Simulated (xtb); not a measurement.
**A workflow on [C3H5N2]+ (SMILES c1c[nH+]c[nH]1)**

We compute a geometry optimisation (GFN2-xTB), then the harmonic vibrations, then vibrational wavenumbers, then vibrational wavenumbers of [C3H5N2]+. 

Program for the calculation: xtb 6.7.1 later snapshot.

**1. Starting point**

[C3H5N2]+ has 10 atoms, charge +1, and is taken as a singlet. SMILES: `c1c[nH+]c[nH]1`. Geometry: relaxed at GFN2-xTB. The run starts from this shape.

Bond lengths: C1–C2 1.362 Å, C2–N3 1.362 Å, N3–C4 1.328 Å, C1–N5 1.362 Å, C4–N5 1.328 Å, C1–H6 1.071 Å, C2–H7 1.071 Å, N3–H8 1.012 Å, C4–H9 1.074 Å, N5–H10 1.013 Å. Some angles: C1–C2–N3 106.8°, C2–C1–N5 106.8°, C2–N3–C4 109.1°, N3–C4–N5 108.1°, C1–N5–C4 109.1°, C1–C2–H7 130.3°, N3–C2–H7 122.9°, C2–C1–H6 130.2°, N5–C1–H6 123.0°, C2–N3–H8 125.2°.

**2. A structure relaxation at GFN2-xTB (run 1)**

.CHRG

```
1
```

.UHF

```
0
```

input.xyz

```xyz
10

C      0.06730000     0.56731000    -1.01624000
C     -0.07357000    -0.77886000    -0.86423000
N     -0.11169000    -1.02212000     0.47576000
C      0.00395000     0.12732000     1.13001000
N      0.11392000     1.10231000     0.23576000
H      0.13586000     1.15984000    -1.90632000
H     -0.14789000    -1.55519000    -1.59886000
H     -0.21198000    -1.93572000     0.90048000
H      0.00721000     0.24756000     2.19739000
H      0.21689000     2.08756000     0.44627000
```

Command:

```sh
$ xtb -o vtight --gfn 2 -P 1 -- input.xyz | tee out.txt
```

Log:

```text
* xtb version 6.7.1
   ID    Z sym.   atoms
    1    6 C      1, 2, 4
    2    7 N      3, 5
    3    1 H      6-10

           -------------------------------------------------
          |                Calculation Setup                |
           -------------------------------------------------

          program call               : xtb -o vtight --gfn 2 -P 1 -- input.xyz
          coordinate file            : input.xyz
          omp threads                :                     1

           -------------------------------------------------
          |                 G F N 2 - x T B                 |
           -------------------------------------------------

      * Hamiltonian:
        H0-scaling (s, p, d)           1.850000    2.230000    2.230000
        zeta-weighting                 0.500000
      * Dispersion:
        s8                             2.700000
        a1                             0.520000
        a2                             5.000000
        s9                             5.000000
      * Repulsion:
        kExp                           1.500000    1.000000
        rExp                           1.000000
      * Coulomb:
        alpha                          2.000000
        third order                    shell-resolved
        anisotropic                    true
        a3                             3.000000
        a5                             4.000000
        cn-shift                       1.200000
        cn-exp                         4.000000
        max-rad                        5.000000

          ...................................................
          :                      SETUP                      :
          :.................................................:
          :  # basis functions                  25          :
          :  # atomic orbitals                  25          :
          :  # shells                           15          :
          :  # electrons                        26          :
          :  max. iterations                   250          :
          :  Hamiltonian                  GFN2-xTB          :
          :  restarted?                      false          :
          :  GBSA solvation                  false          :
          :  PC potential                    false          :
          :  electronic temp.          300.0000000     K    :
          :  accuracy                    1.0000000          :
          :  -> integral cutoff          0.2500000E+02      :
          :  -> integral neglect         0.1000000E-07      :
          :  -> SCF convergence          0.1000000E-05 Eh   :
          :  -> wf. convergence          0.1000000E-03 e    :
          :  Broyden damping             0.4000000          :
          :  net charge                          1          :
          :  unpaired electrons                  0          :
          ...................................................

 iter      E             dE          RMSdq      gap      omega  full diag
   1    -14.5160013 -0.145160E+02  0.478E+00    5.97       0.0  T
   2    -14.6287791 -0.112778E+00  0.314E+00    4.65       1.0  T
   3    -14.6352437 -0.646466E-02  0.191E+00    4.85       1.0  T
[... 6 lines of this table left out ...]
  10    -14.6355643 -0.211611E-08  0.129E-04    4.86     244.2  T

   *** convergence criteria satisfied after 10 iterations ***

         #    Occupation            Energy/Eh            Energy/eV
      -------------------------------------------------------------
         1        2.0000           -0.9338561             -25.4115
       ...           ...                  ...                  ...
         7        2.0000           -0.7781058             -21.1733
         8        2.0000           -0.7483451             -20.3635
         9        2.0000           -0.7163299             -19.4923
[... 8 lines of this table left out ...]
        18                         -0.0779694              -2.1217
       ...                                ...                  ...
        25                          0.4370882              11.8938
      -------------------------------------------------------------
                  HL-Gap            0.1785725 Eh            4.8592 eV
             Fermi-level           -0.5336342 Eh          -14.5209 eV

 SCC (total)                   0 d,  0 h,  0 min,  0.006 sec
 SCC setup                      ...        0 min,  0.000 sec (  1.920%)
 Dispersion                     ...        0 min,  0.000 sec (  1.162%)
 classical contributions        ...        0 min,  0.000 sec (  0.177%)
 integral evaluation            ...        0 min,  0.001 sec ( 11.724%)
 iterations                     ...        0 min,  0.003 sec ( 53.475%)
 molecular gradient             ...        0 min,  0.002 sec ( 28.735%)
 printout                       ...        0 min,  0.000 sec (  2.555%)

[... 3 lines left out ...]
         :: total energy             -14.401843862383 Eh    ::
[... 32 lines left out ...]
          :   energy convergence         0.1000000E-06 Eh   :
          :   grad. convergence          0.2000000E-03 Eh/α :
[... 26 lines left out ...]
 * total energy  :   -14.4018439 Eh     change       -0.2565059E-10 Eh
[... 15 lines left out ...]
 * total energy  :   -14.4018441 Eh     change       -0.2548423E-06 Eh
[... 15 lines left out ...]
 * total energy  :   -14.4018452 Eh     change       -0.1125427E-05 Eh
[... 15 lines left out ...]
 * total energy  :   -14.4018453 Eh     change       -0.5070521E-07 Eh
[... 4 lines left out ...]
   *** GEOMETRY OPTIMIZATION CONVERGED AFTER 4 ITERATIONS ***
[... 2 lines left out ...]
 total energy gain   :        -0.0000014 Eh       -0.0009 kcal/mol
[... 15 lines left out ...]
 final structure:
[... 35 lines left out ...]
          |                Final Singlepoint                |
[... 18 lines left out ...]
          :  -> SCF convergence          0.1000000E-05 Eh   :
          :  -> wf. convergence          0.1000000E-03 e    :
[... 10 lines left out ...]
   *** convergence criteria satisfied after 3 iterations ***
[... 16 lines left out ...]
 SCC (total)                   0 d,  0 h,  0 min,  0.004 sec
 SCC setup                      ...        0 min,  0.000 sec (  1.802%)
 Dispersion                     ...        0 min,  0.000 sec (  0.959%)
 classical contributions        ...        0 min,  0.000 sec (  0.261%)
 integral evaluation            ...        0 min,  0.001 sec ( 18.216%)
 iterations                     ...        0 min,  0.001 sec ( 31.641%)
 molecular gradient             ...        0 min,  0.002 sec ( 43.474%)
 printout                       ...        0 min,  0.000 sec (  3.243%)

         :::::::::::::::::::::::::::::::::::::::::::::::::::::
         ::                     SUMMARY                     ::
         :::::::::::::::::::::::::::::::::::::::::::::::::::::
         :: total energy             -14.401845293417 Eh    ::
         :: gradient norm              0.000054435072 Eh/a0 ::
         :: HOMO-LUMO gap              4.858494478988 eV    ::
         ::.................................................::
         :: SCC energy               -14.635555087513 Eh    ::
         :: -> isotropic ES            0.104989985145 Eh    ::
         :: -> anisotropic ES         -0.013236936823 Eh    ::
         :: -> anisotropic XC          0.011716685374 Eh    ::
         :: -> dispersion             -0.004525559808 Eh    ::
         :: repulsion energy           0.233709794096 Eh    ::
         :: add. restraining           0.000000000000 Eh    ::
         :: total charge               1.000000000000 e     ::
         :::::::::::::::::::::::::::::::::::::::::::::::::::::

           -------------------------------------------------
          |                Property Printout                |
           -------------------------------------------------

    * Orbital Energies and Occupations

         #    Occupation            Energy/Eh            Energy/eV
      -------------------------------------------------------------
         1        2.0000           -0.9338608             -25.4116
         2        2.0000           -0.8742922             -23.7907
         3        2.0000           -0.8675330             -23.6068
[... 21 lines of this table left out ...]
        25                          0.4365474              11.8791
      -------------------------------------------------------------
                  HL-Gap            0.1785464 Eh            4.8585 eV
             Fermi-level           -0.5335982 Eh          -14.5199 eV

     #   Z          covCN         q      C6AA      α(0)
     1   6          3.055     0.013    27.664     8.626
     2   6          3.055     0.013    27.664     8.626
     3   7          2.841     0.009    21.091     6.821
[... 6 lines of this table left out ...]
    10   1          0.860     0.239     0.926     1.507

 Mol. C6AA /au·bohr⁶  :        924.279849
 Mol. C8AA /au·bohr⁸  :      21495.239126
 Mol. α(0) /au        :         48.075353

Wiberg/Mayer (AO) data.
largest (>0.10) Wiberg bond orders for each atom

 ---------------------------------------------------------------------------
     #   Z sym  total        # sym  WBO       # sym  WBO       # sym  WBO
 ---------------------------------------------------------------------------
     1   6      3.944 --     2      1.602     5      1.239     6      0.957
     2   6      3.944 --     1      1.602     3      1.239     7      0.957
     3   7      3.685 --     4      1.392     2      1.239     8      0.917
[... 6 lines of this table left out ...]
    10   1      0.943 --     5      0.917
 ---------------------------------------------------------------------------

Topologies differ in total number of bonds
Writing topology from bond orders to xtbtopo.mol

molecular dipole:
                 x           y           z       tot (Debye)
 q only:        0.001       0.050       0.442
   full:        0.002       0.070       0.623       1.594
molecular quadrupole (traceless):
                xx          xy          yy          xz          yz          zz
 q only:       -7.616       1.395       5.499      -0.124      -0.391       2.117
  q+dip:       -9.994       1.918       8.024      -0.176      -0.697       1.970
   full:       -8.542       1.653       6.982      -0.152      -0.624       1.560

           -------------------------------------------------
          |                Geometry Summary                 |
           -------------------------------------------------

      molecular mass/u    :       69.0853179
   center of mass at/Å    :        0.0000514       0.0016537       0.0145947
  moments of inertia/u·Å² :        0.5273564E+02   0.5566362E+02   0.1083993E+03
rotational constants/cm⁻¹ :        0.3196630E+00   0.3028483E+00   0.1555143E+00

 * 10 selected distances

     #   Z          #   Z                                           value/Å
     1   6          2   6                                         1.3622722 (max)
     2   6          3   7                                         1.3621322
     3   7          4   6                                         1.3276335
     1   6          5   7                                         1.3621167
     4   6          5   7                                         1.3276426
     1   6          6   1                                         1.0714384
     2   6          7   1                                         1.0714365
     3   7          8   1                                         1.0127005
     4   6          9   1                                         1.0739668
     5   7         10   1                                         1.0126992 (min)

 * 4 distinct bonds (by element types)

   Z      Z             #   av. dist./Å        max./Å        min./Å
   1 H    6 C           3     1.0722806     1.0739668     1.0714365
   6 C    6 C           1     1.3622722     1.3622722     1.3622722
   1 H    7 N           2     1.0126998     1.0127005     1.0126992
   6 C    7 N           4     1.3448812     1.3621322     1.3276335

optimized geometry written to: xtbopt.xyz

           -------------------------------------------------
          | TOTAL ENERGY              -14.401845293417 Eh   |
          | GRADIENT NORM               0.000054435072 Eh/α |
          | HOMO-LUMO GAP               4.858494478988 eV   |
           -------------------------------------------------

------------------------------------------------------------------------
------------------------------------------------------------------------
 total:
 * wall-time:     0 d,  0 h,  0 min,  0.037 sec
 *  cpu-time:     0 d,  0 h,  0 min,  0.037 sec
 * ratio c/w:     1.000 speedup
 SCF:
 * wall-time:     0 d,  0 h,  0 min,  0.006 sec
 *  cpu-time:     0 d,  0 h,  0 min,  0.006 sec
 * ratio c/w:     1.000 speedup
 ANC optimizer:
 * wall-time:     0 d,  0 h,  0 min,  0.021 sec
 *  cpu-time:     0 d,  0 h,  0 min,  0.021 sec
 * ratio c/w:     1.000 speedup
```

Standard error:

```text
normal termination of xtb
```

It also wrote xtbopt.xyz:

```text
10
 energy: -14.401845293417 gnorm: 0.000054435072 xtb: 6.7.1
C            0.06810440398497        0.56723779246475       -1.01591017115914
C           -0.07444337847316       -0.77898597770749       -0.86376877149322
N           -0.11129686970868       -1.02208902363668        0.47598733486986
C            0.00383497339973        0.12735122678221        1.13031304963505
N            0.11368981663681        1.10231482601615        0.23587895694375
H            0.13767780932033        1.15887400133286       -1.90647530283681
H           -0.14954665860931       -1.55396872710842       -1.59979670637724
H           -0.21083181272365       -1.93610970270861        0.90051185851707
H            0.00743596850766        0.24759115313260        2.19752150621489
H            0.21537574766529        2.08779443143264        0.44575824568581
```

Wall time 0.055 s (1 thread of Arm Neoverse N1, shared host).

The path in brief:

| step | energy from the first frame kept (eV) |
| --- | --- |
| 0 | 0.0000 |
| 1 | 0.0000 |
| 2 | 0.0000 |
| 3 | 0.0000 |

After the run. Bond lengths: C1–C2 1.362 Å, C2–N3 1.362 Å, N3–C4 1.328 Å, C1–N5 1.362 Å, C4–N5 1.328 Å, C1–H6 1.071 Å, C2–H7 1.071 Å, N3–H8 1.013 Å, C4–H9 1.074 Å, N5–H10 1.013 Å. Some angles: C1–C2–N3 106.8°, C2–C1–N5 106.8°, C2–N3–C4 109.1°, N3–C4–N5 108.1°, C1–N5–C4 109.1°, C1–C2–H7 130.2°, N3–C2–H7 123.0°, C2–C1–H6 130.2°, N5–C1–H6 123.0°, C2–N3–H8 125.2°.

**3. The harmonic vibrations at GFN2-xTB (run 2)**

input.xyz

```xyz
10

C      0.06810400     0.56723800    -1.01591000
C     -0.07444300    -0.77898600    -0.86376900
N     -0.11129700    -1.02208900     0.47598700
C      0.00383500     0.12735100     1.13031300
N      0.11369000     1.10231500     0.23587900
H      0.13767800     1.15887400    -1.90647500
H     -0.14954700    -1.55396900    -1.59979700
H     -0.21083200    -1.93611000     0.90051200
H      0.00743600     0.24759100     2.19752200
H      0.21537600     2.08779400     0.44575800
```

Command:

```sh
$ xtb input.xyz --hess -c 1 > out.txt
```

Log, cut to the lines that bear on the results:

```text
* xtb version 6.7.1
[...]
          :  # basis functions                  25          :
[...]
          :  # electrons                        26          :
[...]
          :  Hamiltonian                  GFN2-xTB          :
[...]
          :  net charge                          1          :
          :  unpaired electrons                  0          :
[...]
   *** convergence criteria satisfied after 10 iterations ***
[...]
         ::                     SUMMARY                     ::
         :::::::::::::::::::::::::::::::::::::::::::::::::::::
         :: total energy             -14.401845293385 Eh    ::
         :: gradient norm              0.000054302034 Eh/a0 ::
         :: HOMO-LUMO gap              4.858484355440 eV    ::
         ::.................................................::
         :: SCC energy               -14.635554988799 Eh    ::
         :: -> isotropic ES            0.104990185745 Eh    ::
         :: -> anisotropic ES         -0.013236875044 Eh    ::
         :: -> anisotropic XC          0.011716668966 Eh    ::
         :: -> dispersion             -0.004525560054 Eh    ::
         :: repulsion energy           0.233709695414 Eh    ::
         :: add. restraining           0.000000000000 Eh    ::
         :: total charge               1.000000000000 e     ::
         :::::::::::::::::::::::::::::::::::::::::::::::::::::
[...]
        13        2.0000           -0.6228714             -16.9492 (HOMO)
        14                         -0.4443251             -12.0907 (LUMO)
[...]
     #   Z          covCN         q      C6AA      α(0)
     1   6          3.055     0.013    27.664     8.626
     2   6          3.055     0.013    27.664     8.626
     3   7          2.841     0.009    21.091     6.821
     4   6          3.050     0.076    26.267     8.406
     5   7          2.841     0.009    21.091     6.821
     6   1          0.926     0.131     1.527     1.932
     7   1          0.926     0.131     1.527     1.932
     8   1          0.860     0.239     0.926     1.507
     9   1          0.926     0.138     1.473     1.898
    10   1          0.860     0.239     0.926     1.507
[...]
          | TOTAL ENERGY              -14.401845293403 Eh   |
          | TOTAL ENTHALPY            -14.315538444798 Eh   |
          | TOTAL FREE ENERGY         -14.346002922436 Eh   |
          | GRADIENT NORM               0.000054432112 Eh/α |
[...]
```

Standard error:

```text
normal termination of xtb
```

It also wrote vibspectrum:

```text
$vibrational spectrum
#  mode     symmetry     wave number   IR intensity    selection rules
#                         cm**(-1)      (km*mol⁻¹)        IR
     1                      -0.00         0.00000          -
     2                      -0.00         0.00000          -
     3                       0.00         0.00000          -
     4                       0.00         0.00000          -
     5                       0.00         0.00000          -
     6                       0.00         0.00000          -
     7        a            603.15         0.00385         NO
     8        a            605.03         2.36500         YES
     9        a            739.35         0.02503         YES
    10        a            760.09       244.76949         YES
    11        a            797.80        13.14801         YES
    12        a            825.88         0.00131         NO
    13        a            834.63        17.59092         YES
    14        a            856.28         0.10849         YES
    15        a            876.96         0.00030         NO
    16        a           1049.38        35.32845         YES
    17        a           1072.09        42.41499         YES
    18        a           1109.34        27.05696         YES
    19        a           1117.58         0.07465         YES
    20        a           1192.89         5.00324         YES
    21        a           1218.61         4.87561         YES
    22        a           1387.48         3.16608         YES
    23        a           1389.14         0.40863         YES
    24        a           1479.18        39.37689         YES
    25        a           1529.71        17.78255         YES
    26        a           3155.17        46.23600         YES
    27        a           3179.31        30.48367         YES
    28        a           3193.91        22.08419         YES
    29        a           3400.98       247.94527         YES
    30        a           3409.52        20.84531         YES
$end
```

It took 0.24 s on 1 thread of Arm Neoverse N1, shared host.

(Part 1 of 2 ends here.)
